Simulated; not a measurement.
Nudged elastic band run: H4NOSi

The input (input.yaml):

```yaml
crystal:
  periodic: [false, false, false]
  atoms:
    - { symbol: "N", position_ang: [-0.692907, 0.515557, -0.590421] }
    - { symbol: Si, position_ang: [0.30118, 0.160794, 0.812088] }
    - { symbol: O, position_ang: [1.650387, -0.712563, 0.292853] }
    - { symbol: H, position_ang: [-0.343704, 1.158055, -1.308131] }
    - { symbol: H, position_ang: [-1.693087, 0.680428, -0.436731] }
    - { symbol: H, position_ang: [-0.63136, -0.647246, 1.705758] }
    - { symbol: H, position_ang: [1.470792, -1.223025, -0.521116] }
magnetization:
  spin_polarized: true
  initial_magnetization: 1
basis:
  gaussian: { orbitals: def2-SVP }
hamiltonian:
  xc: pbe
  dispersion: d4
neb:
  order_check: false
  images: 1
  f_tol: 0.03
  max_iterations: 60
  climbing: false
  final_atoms:
    - { symbol: "N", position_ang: [-0.52442467, 0.62875921, -0.64462] }
    - { symbol: Si, position_ang: [0.26721328, 1.07676888, 0.93826514] }
    - { symbol: O, position_ang: [1.05867642, -0.95806576, 0.68082051] }
    - { symbol: H, position_ang: [-0.21964269, 1.08702713, -1.51312441] }
    - { symbol: H, position_ang: [-1.54267709, 0.49388149, -0.6837941] }
    - { symbol: H, position_ang: [0.56433645, -1.52981642, 1.30325726] }
    - { symbol: H, position_ang: [0.45781931, -0.86655452, -0.1265044] }
  initial_path:
    images:
      - { positions_ang: [[-0.692907, 0.515557, -0.590421], [0.30118, 0.160794, 0.812088], [1.650387, -0.712563, 0.292853], [-0.343704, 1.158055, -1.308131], [-1.693087, 0.680428, -0.436731], [-0.63136, -0.647246, 1.705758], [1.470792, -1.223025, -0.521116]] }
      - { positions_ang: [[-0.71547808, 0.40960784, -0.69189743], [-0.15274502, 0.17495413, 0.841887], [1.20552226, -0.64378087, 0.46689081], [-0.15619214, 1.20655246, -1.14989297], [-1.71420098, 0.78180704, -0.66938175], [0.41164684, -0.78808775, 1.44761875], [1.18274811, -1.20905287, -0.29092441]] }
      - { positions_ang: [[-0.52442467, 0.62875921, -0.64462], [0.26721328, 1.07676888, 0.93826514], [1.05867642, -0.95806576, 0.68082051], [-0.21964269, 1.08702713, -1.51312441], [-1.54267709, 0.49388149, -0.6837941], [0.56433645, -1.52981642, 1.30325726], [0.45781931, -0.86655452, -0.1265044]] }
```

Launched with:

```bash
$ dft run input.yaml --threads 2 --pin off --max-ram 3072MiB --backend cpu --events-out ev --progress --plain --runs-dir out
```

Output, in part (warnings, iteration lines, the closing report on the highest movable image, with atoms numbered from 0):

```
NEB end point (image 0): max|allowed force component| = 1.093e-2 eV/Å (the criterion of neb.relax_end_points is 1.000e-2)
NEB end point (image 2): max|allowed force component| = 1.567e-2 eV/Å (the criterion of neb.relax_end_points is 1.000e-2)
NEB iter   1: max|band force component| = 7.261e0 eV/Å  barrier→ = 4.7740 eV  barrier← = 3.4617 eV  Δτ_max = 0.1808 Å  (101 SCF iters)
NEB iter   2: max|band force component| = 4.917e0 eV/Å  barrier→ = 3.0203 eV  barrier← = 1.7080 eV  Δτ_max = 0.1855 Å  (37 SCF iters)
NEB iter   3: max|band force component| = 1.964e0 eV/Å  barrier→ = 2.0896 eV  barrier← = 0.7773 eV  Δτ_max = 0.1489 Å  (37 SCF iters)
NEB iter   4: max|band force component| = 6.147e-1 eV/Å  barrier→ = 1.7246 eV  barrier← = 0.4123 eV  Δτ_max = 0.1205 Å  (37 SCF iters)
NEB iter   5: max|band force component| = 4.649e-1 eV/Å  barrier→ = 1.5844 eV  barrier← = 0.2721 eV  Δτ_max = 0.0680 Å  (34 SCF iters)
NEB iter   6: max|band force component| = 2.656e-1 eV/Å  barrier→ = 1.5428 eV  barrier← = 0.2305 eV  Δτ_max = 0.0276 Å  (33 SCF iters)
NEB iter   7: max|band force component| = 9.135e-2 eV/Å  barrier→ = 1.5514 eV  barrier← = 0.2391 eV  Δτ_max = 0.0115 Å  (32 SCF iters)
NEB iter   8: max|band force component| = 3.017e-2 eV/Å  barrier→ = 1.5483 eV  barrier← = 0.2360 eV  Δτ_max = 0.0035 Å  (33 SCF iters)
NEB iter   9: max|band force component| = 1.158e-2 eV/Å  barrier→ = 1.5494 eV  barrier← = 0.2371 eV  Δτ_max = 0.0000 Å  (58 SCF iters)
Total energy: -11465.19828104 eV, -421.3382654376 hartree
Atom 0 at    -0.626839     0.570375    -0.577051 Å, force    -0.183986    -0.106759     0.121057 eV/Å
Atom 1 at     0.187984     0.407651     1.011405 Å, force     0.193260    -1.232403    -0.070873 eV/Å
Atom 2 at     1.467012    -0.608464     0.377013 Å, force     0.749978     0.544188    -0.622213 eV/Å
Atom 3 at    -0.201751     1.129161    -1.331202 Å, force    -0.003990    -0.043098     0.250215 eV/Å
Atom 4 at    -1.628411     0.461391    -0.746096 Å, force    -0.197010     0.167573     0.106125 eV/Å
Atom 5 at     0.031322    -1.115413     1.539409 Å, force    -1.309936     0.911849     0.591908 eV/Å
Atom 6 at     0.831985    -0.912702    -0.319177 Å, force     0.751685    -0.241350    -0.376218 eV/Å
Dipole moment:    -0.455681     0.190309    -0.373819 e Å
```

The forces met the threshold. Neighbouring images differ by up to 1.5 eV, so the band resolves the path poorly. No image climbed, so the highest image needn't sit at the top of the path. So few images can step over the top or miss a turn of the path.

Final band (atoms are numbered from 1 in the order of the input):

```
image  path coordinate (Å)  energy (eV)  Si2–H6 (Å)  O3–H6 (Å)
    0                 0.00         0.00        1.52       2.68
    1                 1.23         1.55        1.62       1.92
    2                 2.46         1.31        2.65       0.98
```

The run took 12 s on 2 threads of Arm Neoverse V2, on a shared host, peak memory 0.13 GiB.
